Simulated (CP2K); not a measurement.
# GFN1-xTB run of CH5OSi (SMILES [CH2][SiH2]O)

Aim: the vertical ionisation energy of CH5OSi at GFN1-xTB, from 2 runs. 

The calculation is run with CP2K 2026.2.

1 further run of the same task is left out (set aside as unsound or not needed).

### Step 1. Starting point

The species is CH5OSi (8 atoms), meant as a doublet with charge 0. As SMILES, `[CH2][SiH2]O`. The shape is that of a PBE0-D4/def2-TZVP optimisation. This is one conformer, not always the lowest.

Bond lengths: C1–Si2 1.840 Å, Si2–O3 1.650 Å, C1–H4 1.086 Å, C1–H5 1.087 Å, Si2–H6 1.485 Å, Si2–H7 1.490 Å, O3–H8 0.958 Å. Angles: C1–Si2–O3 112.2°, C1–Si2–H6 111.4°, C1–Si2–H7 108.0°, O3–Si2–H6 104.2°, O3–Si2–H7 111.6°, Si2–C1–H4 122.8°, Si2–C1–H5 122.5°, Si2–O3–H8 117.1°, H6–Si2–H7 109.4°, H4–C1–H5 114.6°.

### Step 2. A single-point energy at GFN1-xTB

molecule.xyz reads:

```xyz
8

C     -0.861500     0.517800    -0.791400
Si     0.654000    -0.005200     0.111100
O      0.302800    -0.724400     1.554400
H     -0.970800     0.416800    -1.867000
H     -1.703100     0.991500    -0.293300
H      1.495600     1.161100     0.480600
H      1.431000    -0.912300    -0.779800
H     -0.255800    -1.502300     1.529400
```

molecule.inp reads:

```
&FORCE_EVAL
  METHOD QUICKSTEP
  &DFT
    MULTIPLICITY 2
    UKS T
    &QS
      METHOD XTB
      EPS_DEFAULT 1.0E-10
      &XTB
        GFN_TYPE 1
        CHECK_ATOMIC_CHARGES F
      &END XTB
    &END QS
    &POISSON
      PERIODIC NONE
      POISSON_SOLVER ANALYTIC
    &END POISSON
    &SCF
      SCF_GUESS ATOMIC
      EPS_SCF 1.0E-07
      MAX_SCF 40
      &OT
        MINIMIZER DIIS
        PRECONDITIONER FULL_ALL
      &END OT
      &OUTER_SCF
        EPS_SCF 1.0E-07
        MAX_SCF 5
      &END OUTER_SCF
    &END SCF
    &PRINT
      &MOMENTS
        PERIODIC F
        REFERENCE COM
        MAX_MOMENT 1
      &END MOMENTS
      &MO_CUBES
        NLUMO 1
        NHOMO -1
        WRITE_CUBE F
      &END MO_CUBES
      &HIRSHFELD OFF
      &END HIRSHFELD
    &END PRINT
  &END DFT
  &SUBSYS
    &CELL
      ABC 13.2 12.7 13.4
      PERIODIC NONE
    &END CELL
    &TOPOLOGY
      COORD_FILE_NAME molecule.xyz
      COORD_FILE_FORMAT XYZ
      &CENTER_COORDINATES
      &END CENTER_COORDINATES
    &END TOPOLOGY
  &END SUBSYS
&END FORCE_EVAL
&GLOBAL
  PROJECT_NAME molecule
  RUN_TYPE ENERGY
  PRINT_LEVEL MEDIUM
&END GLOBAL
```

Launch:

```console
$ OMP_NUM_THREADS=1 cp2k.psmp -i molecule.inp -o molecule.out
```

The log of the run, shortened:

```text
CP2K| version string:                                       CP2K version 2026.2
[...]
 GLOBAL| Method name                                                        CP2K
[...]
 GLOBAL| Run type                                                         ENERGY
[...]
                             - Atoms:                                          8
[...]
                             - Spherical basis functions:                     27
[...]
 Number of electrons:                                                         10
[...]
     1 OT DIIS     0.15E+00    0.0     0.04623179       -11.2824878086 -1.13E+01
[...]
    13 OT DIIS     0.15E+00    0.0     0.00000007       -11.3650135851 -5.74E-12
  *** SCF run converged in    13 steps ***
[...]
 TB_DIPOLE| Moment [Debye]         -1.16733246      -0.86153409      -0.73666967
 TB_DIPOLE| Derivative [a.u.]       0.00000000       0.00000000       0.00000000
[...]
 ENERGY| Total FORCE_EVAL ( QS ) energy [hartree]            -11.365013585147334
[...]
```

Run time: 0.88 s. Hardware: 1 thread of Arm Neoverse N1, shared host; peak memory 0.15 GiB.

### Step 3. The singlet cation, same level

molecule.xyz is that of step 2.

run.inp reads:

```
&GLOBAL
   PROJECT_NAME run
   RUN_TYPE ENERGY
   PRINT_LEVEL MEDIUM
&END GLOBAL

&FORCE_EVAL
   METHOD QUICKSTEP
   &DFT
      CHARGE 1
      &QS
         METHOD XTB
         EPS_DEFAULT 1.0E-10
         &XTB
            GFN_TYPE 1
            CHECK_ATOMIC_CHARGES F
         &END XTB
      &END QS
      &POISSON
         PERIODIC NONE
         POISSON_SOLVER ANALYTIC
      &END POISSON
      &SCF
         SCF_GUESS ATOMIC
         EPS_SCF 1.0E-07
         MAX_SCF 40
         &OT
            MINIMIZER DIIS
            PRECONDITIONER FULL_ALL
         &END OT
         &OUTER_SCF
            EPS_SCF 1.0E-07
            MAX_SCF 5
         &END OUTER_SCF
      &END SCF
      &PRINT
         &MOMENTS
            PERIODIC F
            REFERENCE COM
            MAX_MOMENT 1
         &END MOMENTS
         &MO_CUBES
            NLUMO 1
            NHOMO -1
            WRITE_CUBE F
         &END MO_CUBES
         &HIRSHFELD OFF
         &END HIRSHFELD
      &END PRINT
   &END DFT
   &SUBSYS
      &CELL
         ABC 13.2 12.7 13.4
         PERIODIC NONE
      &END CELL
      &TOPOLOGY
         COORD_FILE_NAME molecule.xyz
         COORD_FILE_FORMAT XYZ
         &CENTER_COORDINATES
         &END CENTER_COORDINATES
      &END TOPOLOGY
   &END SUBSYS
&END FORCE_EVAL
```

Launch:

```console
$ OMP_NUM_THREADS=1 cp2k.psmp -i run.inp > run.out 2>&1
```

The log of the run, shortened:

```text
CP2K| version string:                                       CP2K version 2026.2
[...]
 GLOBAL| Method name                                                        CP2K
[...]
 GLOBAL| Run type                                                         ENERGY
[...]
                             - Atoms:                                          8
[...]
                             - Spherical basis functions:                     27
[...]
 Number of electrons:                                                         18
[...]
     1 OT DIIS     0.15E+00    0.0     0.14200840       -10.6780753957 -1.07E+01
[...]
    23 OT DIIS     0.15E+00    0.0     0.00000008       -10.8508403604 -2.84E-13
  *** SCF run converged in    23 steps ***
[...]
 TB_DIPOLE| Moment [Debye]         -1.84245142       0.47839066      -3.15293142
 TB_DIPOLE| Derivative [a.u.]       0.00000000       0.00000000       0.00000000
[...]
 ENERGY| Total FORCE_EVAL ( QS ) energy [hartree]            -10.850840360352189
[...]
```

It took 0.78 s on 1 thread of Arm Neoverse N1, shared host; peak memory 0.15 GiB.

### Step 4. Summary of results

At GFN1-xTB:

| quantity | value |
| --- | --- |
| doublet CH5OSi: total energy | -11.36501 Eh |
| doublet CH5OSi: dipole moment (from atomic charges alone) | 1.63 D |
| doublet CH5OSi: HOMO energy (highest over α and β) | -10.26 eV |
| doublet CH5OSi: dispersion energy | -4.97 kJ/mol |
| singlet cation: total energy | -10.85084 Eh |
| singlet cation: HOMO energy | -18.20 eV |
| singlet cation: dispersion energy | -4.97 kJ/mol |
| vertical ionisation energy (to the singlet cation) | 13.991 eV |

**Reading.** The vertical ionisation energy comes to 13.99 eV (1350 kJ/mol). Only the singlet of the ionised species was computed; a triplet could lie lower. No empirical shift is applied, and without it xTB methods put this difference several eV too high. The dipole (doublet CH5OSi) comes from point charges on the atoms alone, without atomic dipoles, so it is partial.
